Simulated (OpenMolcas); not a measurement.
**PF3 (phosphorus trifluoride), step by step**

We compute a series of 8 runs (UHF/6-311+G**, CASSCF(6,6)/6-311+G**, CASPT2(6,6)/6-311+G**, CASPT2[IPEA 0](6,6)/6-311+G**, SC-NEVPT2(6,6)/6-311+G**, PC-NEVPT2(6,6)/6-311+G**, MC-PDFT[tPBE](6,6)/6-311+G**, MC-PDFT[ftPBE](6,6)/6-311+G**) of PF3 (phosphorus trifluoride). 

Program for the calculation: OpenMolcas 26.06.

### 1 The system as given

PF3 has 4 atoms, charge 0, and is taken as a singlet. SMILES: `FP(F)F`. The P2–F4 distance was set to 2.357 Å, away from the relaxed value. At this shape a bond of the SMILES string is far longer than usual.

Bond lengths: F1–P2 1.572 Å, P2–F3 1.572 Å. Angles: F1–P2–F3 97.6°. A long bond or contact: P2–F4 2.357 Å.

### 2 The energy at UHF/6-311+G(d,p) (run 1)

Contents of step1.inp:

```
&GATEWAY
 BasLib=$CurrDir
 BasisSet
 F.6-311pGss....
 F1 0.423128 -1.028519 1.435680 angstrom
 F3 -1.473172 -1.061819 0.024280 angstrom
 F4 0.525000 1.045200 -0.730000 angstrom
 End of Basis
 BasisSet
 P.6-311pGss....
 P2 -0.708772 -0.050719 0.953480 angstrom
 End of Basis

&SEWARD

&SCF
 UHF
 Scramble=0.25
 PrOrbitals=1 2
```

The basis set 6-311+G** is read from a file made from the Basis Set Exchange's data (not shown).

Started as:

```
export MOLCAS_MEM=1860
pymolcas step1.inp > step1.log
```

The program printed:

```text
--- Start Module: gateway ---
[...]
--- Stop Module: gateway /rc=_RC_ALL_IS_WELL_ ---
--- Start Module: seward ---
[...]
      Basis functions           96
--- Stop Module: seward /rc=_RC_ALL_IS_WELL_ ---
[...]
--- Start Module: scf ---
[...]
       Convergence after  23 Iterations
[...]
::    Total SCF energy                               -639.1039440373
[...]
      Total spin, S                                     0.0000000439
[...]
      Total electronic charge=   42.000000
      Total            charge=   -0.000000
[...]
      Dipole Moment (debye):
      Origin of the operator (angstrom)=   -0.3629   -0.2436    0.4934
                   X= -3.5497E+00               Y= -1.6374E+00               Z=  4.8084E+00           Total=  6.1970E+00
      Quadrupole Moment (debye*angstrom):
[...]
--- Stop Module: scf /rc=_RC_ALL_IS_WELL_ ---
[...]
```

Run time: 10 s. Hardware: 1 thread of Arm Neoverse V2, shared host; peak memory 0.53 GiB.

### 3 A single-point energy at CASSCF(6,6)/6-311+G(d,p) (run 2)

Contents of step2.input:

```
>>> EXPORT MOLCAS_PRINT=2

&GATEWAY
  BASLIB
  $CurrDir
  BASISSET
  F.6-311pGss....
  F1 0.423128 -1.028519 1.435680 angstrom
  F3 -1.473172 -1.061819 0.024280 angstrom
  F4 0.525000 1.045200 -0.730000 angstrom
  End of Basis
  BASISSET
  P.6-311pGss....
  P2 -0.708772 -0.050719 0.953480 angstrom
  End of Basis

&SEWARD

&RASSCF
  FILEORB
  $CurrDir/step1.UnaOrb
  SPIN
  1
  NACTEL
  6 0 0
  INACTIVE
  18
  RAS2
  6
  ORBLISTING
  Nothing
  ORBAPPEAR
  Compact
```

The basis set 6-311+G** is read from a file made from the Basis Set Exchange's data (not shown).

Started as:

```
export MOLCAS_MEM=1860
pymolcas step2.input > step2.log
```

The program printed:

```text
--- Start Module: gateway ---
[...]
--- Stop Module: gateway /rc=_RC_ALL_IS_WELL_ ---
--- Start Module: seward ---
[...]
      Basis functions           96
--- Stop Module: seward /rc=_RC_ALL_IS_WELL_ ---
[...]
--- Start Module: rasscf ---
[...]
      Number of active orbitals                  6
[...]
      Spin quantum number                      0.0
[...]
      Active orbitals                            6
[...]
      Number of CSFs                           175
[...]
      Number of root(s) required                 1
[...]
      Convergence after 59 iterations
[...]
      printout of CI-coefficients larger than  0.05 for root  1
      energy=    -639.195480
      conf/sym  111111     Coeff  Weight
             1  222000  -0.96941 0.93975
            13  220020   0.05027 0.00253
            18  2udud0   0.06201 0.00385
            29  202200   0.19156 0.03670
            45  0220ud  -0.05255 0.00276
            46  022002   0.06263 0.00392
[...]
      Natural orbitals and occupation numbers for root  1
      sym 1:   1.983385   1.914075   1.980121   0.086636   0.020517   0.015265
      ************************************************************************************************************************
      *                                                    Final results                                                     *
[...]
::    RASSCF root number  1 Total energy:   -639.19547970
[...]
      Total electronic charge=   42.000000
      Total            charge=   -0.000000
[...]
      Dipole Moment (debye):
      Origin of the operator (angstrom)=   -0.3629   -0.2436    0.4934
                   X= -2.6773E+00               Y= -7.9141E-01               Z=  3.4407E+00           Total=  4.4309E+00
      Quadrupole Moment (debye*angstrom):
[...]
--- Stop Module: rasscf /rc=_RC_ALL_IS_WELL_ ---
[...]
```

Wall time 27 s (1 thread of Arm Neoverse V2, shared host); peak memory 0.53 GiB.

### 4 A single-point energy at CASPT2(6,6)/6-311+G(d,p) (run 3)

Contents of step3.input:

```
>>> EXPORT MOLCAS_PRINT=2
&GATEWAY
BASLIB=$CurrDir
BASISSET
F.6-311pGss....
F1 0.423128 -1.028519 1.435680 angstrom
F3 -1.473172 -1.061819 0.024280 angstrom
F4 0.525000 1.045200 -0.730000 angstrom
End of Basis
BASISSET
P.6-311pGss....
P2 -0.708772 -0.050719 0.953480 angstrom
End of Basis
&SEWARD
&RASSCF
FILEORB=$CurrDir/step2.RasOrb
SPIN=1
NACTEL=6 0 0
INACTIVE=18
RAS2=6
ORBLISTING=Nothing
ORBAPPEAR=Compact
&CASPT2
IPEA=0.25
IMAGINARY=0.1
FROZEN=8
```

The basis set 6-311+G** is read from a file made from the Basis Set Exchange's data (not shown).

Started as:

```
export MOLCAS_MEM=1860
pymolcas step3.input > step3.log
```

The program printed:

```text
--- Start Module: gateway ---
[...]
--- Stop Module: gateway /rc=_RC_ALL_IS_WELL_ ---
[...]
      Basis functions           96
[...]
--- Start Module: rasscf ---
[...]
      Number of active orbitals                  6
[...]
      Spin quantum number                      0.0
[...]
      Active orbitals                            6
[...]
      Number of CSFs                           175
[...]
      Number of root(s) required                 1
[...]
      Convergence after  4 iterations
[...]
      printout of CI-coefficients larger than  0.05 for root  1
      energy=    -639.195480
      conf/sym  111111     Coeff  Weight
             1  222000  -0.96941 0.93976
            13  220020   0.05027 0.00253
            18  2udud0   0.06201 0.00385
            29  202200   0.19155 0.03669
            45  0220ud  -0.05254 0.00276
            46  022002   0.06263 0.00392
[...]
      Natural orbitals and occupation numbers for root  1
      sym 1:   1.983385   1.914083   1.980122   0.086628   0.020517   0.015265
      ************************************************************************************************************************
      *                                                    Final results                                                     *
[...]
::    RASSCF root number  1 Total energy:   -639.19547970
[...]
      Total electronic charge=   42.000000
      Total            charge=   -0.000000
[...]
      Dipole Moment (debye):
      Origin of the operator (angstrom)=   -0.3629   -0.2436    0.4934
                   X= -2.6775E+00               Y= -7.9158E-01               Z=  3.4409E+00           Total=  4.4312E+00
      Quadrupole Moment (debye*angstrom):
[...]
--- Stop Module: rasscf /rc=_RC_ALL_IS_WELL_ ---
[...]
--- Start Module: caspt2 ---
[...]
 ###    WARNING: User changed nr of frozen orbitals.                         ###
 ###############################################################################
[...]
      E2 (Variational):          -0.6589560680
      Total energy:            -639.8544357651
[...]
      Reference weight:           0.87190
[...]
::    CASPT2 Root  1     Total energy:   -639.85443577
[...]
--- Stop Module: caspt2 /rc=_RC_ALL_IS_WELL_ ---
[...]
```

Wall time 8.7 s (1 thread of Arm Neoverse V2, shared host); peak memory 0.53 GiB.

Runs 4 to 7 aren't shown in full; the table further down has their settings and results.

### 5 The energy at MC-PDFT[ftPBE](6,6)/6-311+G(d,p) (run 8)

Contents of step8.inp:

```
* F3P MC-PDFT

&GATEWAY
 BasLib=$CurrDir
 BasisSet
 F.6-311pGss....
 F1 0.423128 -1.028519 1.435680 angstrom
 F3 -1.473172 -1.061819 0.024280 angstrom
 F4 0.525000 1.045200 -0.730000 angstrom
 End of Basis
 BasisSet
 P.6-311pGss....
 P2 -0.708772 -0.050719 0.953480 angstrom
 End of Basis

&SEWARD

&RASSCF
 FileOrb=$CurrDir/step2.RasOrb
 Spin=1
 Nactel=6 0 0
 Inactive=18
 Ras2=6
 OrbListing=Nothing
 OrbAppear=Compact

&MCPDFT
 KSDFT=FT:PBE
```

The basis set 6-311+G** is read from a file made from the Basis Set Exchange's data (not shown).

Started as:

```
export MOLCAS_MEM=1860
pymolcas step8.inp > step8.log
```

The program printed:

```text
--- Start Module: gateway ---
[...]
--- Stop Module: gateway /rc=_RC_ALL_IS_WELL_ ---
[...]
      Basis functions           96
[...]
--- Start Module: rasscf ---
[...]
      Number of active orbitals                  6
[...]
      Spin quantum number                      0.0
[...]
      Active orbitals                            6
[...]
      Number of CSFs                           175
[...]
      Number of root(s) required                 1
[...]
      Convergence after  4 iterations
[...]
      printout of CI-coefficients larger than  0.05 for root  1
      energy=    -639.195480
      conf/sym  111111     Coeff  Weight
             1  222000  -0.96941 0.93976
            13  220020   0.05027 0.00253
            18  2udud0   0.06201 0.00385
            29  202200   0.19155 0.03669
            45  0220ud  -0.05254 0.00276
            46  022002   0.06263 0.00392
[...]
      Natural orbitals and occupation numbers for root  1
      sym 1:   1.983385   1.914083   1.980122   0.086628   0.020517   0.015265
      ************************************************************************************************************************
      *                                                    Final results                                                     *
[...]
::    RASSCF root number  1 Total energy:   -639.19547970
[...]
      Total electronic charge=   42.000000
      Total            charge=   -0.000000
[...]
      Dipole Moment (debye):
      Origin of the operator (angstrom)=   -0.3629   -0.2436    0.4934
                   X= -2.6775E+00               Y= -7.9158E-01               Z=  3.4409E+00           Total=  4.4312E+00
      Quadrupole Moment (debye*angstrom):
[...]
--- Stop Module: rasscf /rc=_RC_ALL_IS_WELL_ ---
[...]
--- Start Module: mcpdft ---
[...]
 ###    WARNING: Deprecation warning: KSDF should be replaced                ###
 ###    with FUNC keyword                                                    ###
 ###############################################################################
[...]
::    MCPDFT root number  1 Total energy:   -640.64214059
--- Stop Module: mcpdft /rc=_RC_ALL_IS_WELL_ ---
[...]
```

Run time: 7.2 s. Hardware: 1 thread of Arm Neoverse V2, shared host; peak memory 0.53 GiB.

### 6 Overview of the runs

```tsv
run	level	scramble	active rule	energy (Eh)	dipole moment (D) of the reference	wall time
1	UHF/6-311+G**	0.25	–	-639.103944	6.20	10 s
2	CASSCF(6,6)/6-311+G**	–	frontier window	-639.195480	4.43	27 s
3	CASPT2(6,6)/6-311+G**	–	frontier window	-639.854436	4.43	8.7 s
4	CASPT2[IPEA 0](6,6)/6-311+G**	–	frontier window	-639.855850	4.43	8.7 s
5	SC-NEVPT2(6,6)/6-311+G**	–	frontier window	-639.847925	4.43	7.2 s
6	PC-NEVPT2(6,6)/6-311+G**	–	frontier window	-639.850079	4.43	7.5 s
7	MC-PDFT[tPBE](6,6)/6-311+G**	–	frontier window	-640.480566	4.43	6.9 s
8	MC-PDFT[ftPBE](6,6)/6-311+G**	–	frontier window	-640.642141	4.43	7.2 s
```

### 7 Results

| quantity | value |
| --- | --- |
| run 8, MC-PDFT[ftPBE](6,6)/6-311+G**: total energy | -640.64214 Eh |
| run 8, MC-PDFT[ftPBE](6,6)/6-311+G**: dipole moment (CASSCF density) | 4.43 D |

**Reading.** Below the UHF energy at the same shape and in the same basis (6-311+G**): CASSCF(6,6) -91.5 mEh; CASPT2(6,6) -750.5 mEh; CASPT2[IPEA 0](6,6) -751.9 mEh; SC-NEVPT2(6,6) -744.0 mEh; PC-NEVPT2(6,6) -746.1 mEh. Active-space methods hold only the correlation inside their space unless a perturbation or CI step follows. All runs together took 83 s, the longest 27 s.
